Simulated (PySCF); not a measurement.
Species: C5H6O.
SMILES with atom numbers: `[CH3:1][c:2]1[cH:3][cH:4][o:5][cH:6]1` (hydrogens: H7, H8, H9 on C1; H10 on C3; H11 on C4; H12 on C6)

The same species was optimised twice, with GFN2-xTB and with PBE0-D3(BJ)/def2-SVP (PySCF), and the same property calculations (PySCF, gas phase) were run on both structures.

```tsv
coordinate	GFN2-xTB	PBE0-D3(BJ)/def2-SVP	change
C2–C3 (Å)	1.423	1.437	+0.014
C4–O5 (Å)	1.342	1.346	+0.004
O5–C6 (Å)	1.346	1.350	+0.004
C3–C4 (Å)	1.358	1.362	+0.004
C2–C6 (Å)	1.362	1.365	+0.003
C1–C2 (Å)	1.488	1.491	+0.003
C1–C2–C3 (°)	126.9	127.4	+0.5
C4–O5–C6 (°)	106.8	107.3	+0.5
C1–C2–C6 (°)	127.9	127.7	-0.2
C3–C4–O5 (°)	110.7	110.4	-0.3
C3–C2–C6 (°)	105.2	105.0	-0.2
C2–C3–C4 (°)	106.2	106.3	+0.1
C2–C6–O5 (°)	111.1	111.0	-0.1
```

Rotational constants: A = 9052, B = 3418, C = 2520 MHz (GFN2-xTB) against A = 8962, B = 3385, C = 2495 MHz (PBE0-D3(BJ)/def2-SVP). Point groups within 0.08 Å: Cs and Cs.

On the GFN2-xTB structure: HOMO (eV) -6.47 [PBE0/pcSseg-1]; LUMO (eV) 0.51 [PBE0/pcSseg-1]; dipole (D) 0.94 [PBE0/pcSseg-1]; GIAO shielding of C1 (ppm) 174.7 [PBE0/pcSseg-1]; GIAO shielding of C2 (ppm) 59.2 [PBE0/pcSseg-1]; GIAO shielding of C3 (ppm) 68.2 [PBE0/pcSseg-1]; GIAO shielding of C4 (ppm) 38.8 [PBE0/pcSseg-1]; GIAO shielding of O5 (ppm) 38.6 [PBE0/pcSseg-1]; GIAO shielding of C6 (ppm) 43.0 [PBE0/pcSseg-1].

Question: What do these properties become on the PBE0-D3(BJ)/def2-SVP structure?

Answer: 
```
                                    property          level  on GFN2-xTB  on PBE0-D3(BJ)/def2-SVP  change
                                   HOMO (eV)  PBE0/pcSseg-1        -6.47                    -6.50   -0.03
                                   LUMO (eV)  PBE0/pcSseg-1         0.51                     0.49   -0.02
                                  dipole (D)  PBE0/pcSseg-1         0.94                     0.92   -0.02
energy, GFN2-xTB geometry as zero (kcal/mol)  PBE0/pcSseg-1          0.0                     -0.3    -0.3
                  GIAO shielding of C1 (ppm)  PBE0/pcSseg-1        174.7                    172.8    -1.9
                  GIAO shielding of C2 (ppm)  PBE0/pcSseg-1         59.2                     58.8    -0.4
                  GIAO shielding of C3 (ppm)  PBE0/pcSseg-1         68.2                     66.9    -1.3
                  GIAO shielding of C4 (ppm)  PBE0/pcSseg-1         38.8                     37.6    -1.2
                  GIAO shielding of O5 (ppm)  PBE0/pcSseg-1         38.6                     34.7    -3.9
                  GIAO shielding of C6 (ppm)  PBE0/pcSseg-1         43.0                     41.4    -1.6
```

The heavy atoms differ by 0.008 Å rms after alignment. Among bonds between heavy atoms C2–C3 changes most (+0.014 Å). Changes are differences of the printed values. Neither structure is proved a minimum here.

Wall time of the runs with 12 atoms in the input: PBE0/pcSseg-1 NMR shielding (2 runs), 14 to 16 s each; PBE0-D3(BJ)/def2-SVP geometry optimisation, 86 s. They ran on one thread (processor not recorded). This isn't a like-for-like benchmark.
